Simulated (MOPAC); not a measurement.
The molecule CH, multiplicity 2 (the spin of the measured ground state). The T1 diagnostic near the minimum is 0.109, so single-reference values are doubtful.

Seven points along R, fitted to fifth degree in 1/R; most abundant isotopes. Runs in def2 and cc sets follow the lowest solution found near the PBE0 minimum.

The state that AM1 reach isn't checked.

Programs: MOPAC for AM1 (differences of heats of formation). Values without a source in brackets are computed.

Energies at AM1:

```tsv
R (Å)	E (hartree)
1.043188	0.23308037
1.071231	0.23133668
1.097030	0.23067107
1.126195	0.23087390
1.155359	0.23196600
1.189010	0.23417944
1.228270	0.23785220
```

Question: With a reduced mass of 0.9297 u, find the minimum, the force constant and the constants.

Answer: A fifth-degree polynomial in 1/R puts the minimum at r_e = 1.1053 Å with force constant 502 N/m. Then ω_e = (1/2πc)√(k/μ) = 3028 cm⁻¹ and B_e = h/(8π²cμr_e²) = 14.84 cm⁻¹; the cubic and quartic terms give α_e = 0.31 and ω_e x_e = 44 cm⁻¹.
